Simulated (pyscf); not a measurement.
Hydrogen abstraction: HO–Si(Cl)(Cl)–Cl + F atom (F•) → •O–Si(Cl)(Cl)–Cl + hydrogen fluoride (HF)

Gas phase, doublet surface, charge 0. Bonds broken: O1–H6. Bonds formed: H6–F7. Optimised with ωB97X-D3(BJ)/def2-SVP in PySCF.

Transition state (Å):

```xyz
7

O     -0.2232     0.9144     0.0531
Si     0.5698    -0.4386    -0.1007
Cl     1.1353    -0.6219     1.9812
Cl    -0.4423    -2.1394    -0.5239
Cl     2.3159    -0.4553    -1.1239
H     -0.2062     1.3789     1.3824
F     -0.0223     1.4428     2.3717
```

One imaginary mode, 1431i cm⁻¹; descent along it reached the two sides named, in the forms told below.

```tsv
bond	change	reactant side (Å)	saddle	product side
O1–H6	breaks	0.970	1.408	2.106
H6–F7	forms	2.038	1.008	0.929
```

Electronic energies relative to the separated reactants (kcal/mol):

| level | barrier | reaction energy | reverse barrier |
|---|---|---|---|
| ωB97X-D3(BJ)/def2-TZVP | 11.6 | -10.3 | 21.9 |
| PBE/def2-TZVP | -13.6 | -17.6 | 4.0 |
| r²SCAN/def2-TZVP | -3.4 | -13.6 | 10.1 |
| B3LYP-D3(BJ)/def2-TZVP | 0.3 | -12.8 | 13.0 |
| PBE0-D3(BJ)/def2-TZVP | 4.9 | -11.1 | 16.0 |
| M06-2X/def2-TZVP | 12.3 | -9.7 | 22.0 |
| ωB97M-D3(BJ)/def2-TZVP | 10.8 | -10.3 | 21.1 |
| HF/def2-TZVP | 55.4 | -1.9 | 57.3 |

With ωB97M-D3(BJ)/def2-TZVP energies and thermal terms (ideal gas, 1 atm, RRHO with modes under 100 cm⁻¹ raised to 100, one conformer, R ln 2 for chiral ones without a mode under 150 cm⁻¹), in kcal/mol:

| T (K) | ΔH‡ | ΔG‡ | ΔH | ΔG |
|---|---|---|---|---|
| 298 | 8.0 | 16.9 | -11.3 | -12.9 |
| 600 | 7.5 | 26.2 | -11.6 | -14.3 |
| 900 | 7.3 | 35.7 | -12.1 | -15.6 |
| 1200 | 7.2 | 45.1 | -12.6 | -16.7 |

On the reactant side the descent ends in a bound adduct, 8.6 kcal/mol under the separated species and 20.2 kcal/mol under the saddle at ωB97X-D3(BJ)/def2-TZVP. At r²SCAN and PBE this geometry lies under the separated reactants; those values are no barriers but single points on another level's saddle, and no saddle was sought at either level. This saddle turned up in a search for another step; its sides and bond changes are read from the two ends of the descent. In this saddle F also sits close to one Cl, whose bond to Si is stretched, so the barrier is not that of a plain direct abstraction. One saddle was located; it need not be the lowest between these sides. The angle at the transferred H is 162°. Left out: orbital degeneracy and the spin-orbit lowering of F.
